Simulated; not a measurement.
in.yaml

```yaml
crystal:
  periodic: [false, false, false]
  atoms:
    - {symbol: C, position_ang: [0.089062, 0.004300, 2.908810]}
    - {symbol: O, position_ang: [-0.075813, 0.059732, 1.795401]}
    - {symbol: Ge, position_ang: [0.000808, -0.034565, -0.867989]}
    - {symbol: H, position_ang: [0.083916, 1.491663, -0.606652]}
basis:
  gaussian: {orbitals: STO-3G}
magnetization: {spin_polarized: false, initial_magnetization: 1}
correlation: {method: sc_nevpt2, electrons: outside_noble_gas, active_space: {window: {electrons: 7, orbitals: 2}}}
```

```sh
$ dft run in.yaml --threads 1 --pin off --events-out ev --progress --plain --max-ram 2393MiB
```

What does the program do with this input?

Stopped by an error. The input was made wrong on purpose (impossible active window), so the run isn't a sound calculation of what was asked.
```
327 factors; integrals over basis functions are off by at most 3.0e-5 eV
mean field evaluation 1: about -58869.8434 eV, gradient 1.4e1 eV
mean field evaluation 2: about -58869.8675 eV, gradient 1.4e1 eV
mean field evaluation 4: about -58870.5511 eV, gradient 1.0e0 eV
mean field evaluation 8: about -58870.5574 eV, gradient 1.5e-4 eV
mean field evaluation 16: about -58870.5135 eV, gradient 6.1e-1 eV
mean field -58870.55738828 eV, -2163.4530801221 hartree, gradient 2.3e-6 eV, S^2 0.750000; 4 other end points of the search recorded, 0 dependent functions left out
reference -58870.55738828 eV, -2163.4530801221 hartree; 24, 23 occupied and 5, 6 virtual orbitals, 327 factors
Error: 7 electrons in 2 orbitals form no window around the highest filled level of the reference
```

A run of the calculation behind this (4 atoms in its input) lasted 0.3 s of wall time on one thread of Arm Neoverse V1. The host was shared, and the program was a development build.
